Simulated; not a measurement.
Relative stability

The two ends of one reaction step of C2H4ClF, closed shell (PBE0-D4/def2-TZVP).

A:

Cl1  (0.133, -1.982, 2.074)
C2  (-0.151, 0.119, -1.018)
H3  (0.546, -0.443, -1.630)
F4  (-1.415, -0.079, -1.384)
C5  (0.175, 0.914, -0.016)
H6  (-0.576, 1.454, 0.546)
H7  (1.219, 1.051, 0.231)
H8  (0.068, -1.035, 1.198)
(Å)

B:

```xyz
8
angstrom
Cl 0.2927 -2.0371 0.3327
C -0.1777 -0.5050 -0.4489
H 0.3031 -0.5111 -1.4281
F -1.5260 -0.5191 -0.6471
C 0.2075 0.6732 0.3945
H -0.1072 1.5904 -0.1080
H 1.2877 0.6973 0.5373
H -0.2801 0.6115 1.3678
```

Basis: def2-TZVPP; cores frozen in the correlated methods. B3LYP uses VWN-RPA correlation.

(1) Which structure is lower at CCSD(T), and by how much? (Judge from chemistry; the value comes from the calculation.)

No T1 diagnostic of these runs exceeds 0.011.

Answers

(1) By the calculation: B, by 19.35 kcal/mol (electronic energy, against the other). By their contacts, A is a complex of C₂H₃F (C=CF) + HCl and B is C₂H₄ClF (CC(F)Cl).

All methods give the same order:

| method | E(B) − E(A) (kcal/mol) |
| --- | --- |
| SPW92 | -25.37 |
| PBE-D4 | -20.14 |
| BLYP-D4 | -15.82 |
| r2SCAN-D4 | -21.49 |
| B97M-V | -20.12 |
| PBE0-D4 | -22.56 |
| B3LYP-D4 | -18.18 |
| r2SCAN0-D4 | -23.12 |
| BHLYP-D4 | -20.76 |
| CAM-B3LYP-D4 | -20.17 |
| wB97X-V | -23.05 |
| wB97M-V | -20.95 |
| B2PLYP | -18.89 |
| PBE-QIDH | -23.75 |
| RPA on PBE | -19.31 |
| HF | -18.53 |
| MP2 | -21.12 |
| CCSD | -19.53 |
| CCSD(T) | -19.35 |

For scale, one of the runs: CCSD(T)/def2-TZVPP, 191 basis functions, launched by `dft run in.yaml --threads 2 --pin off --events-out ev --progress --plain --max-ram 4352MiB`. Time: 110 s of wall clock on 2 CPU threads of an Arm Neoverse N1; the host was shared. Peak host memory: 2.2 GiB.
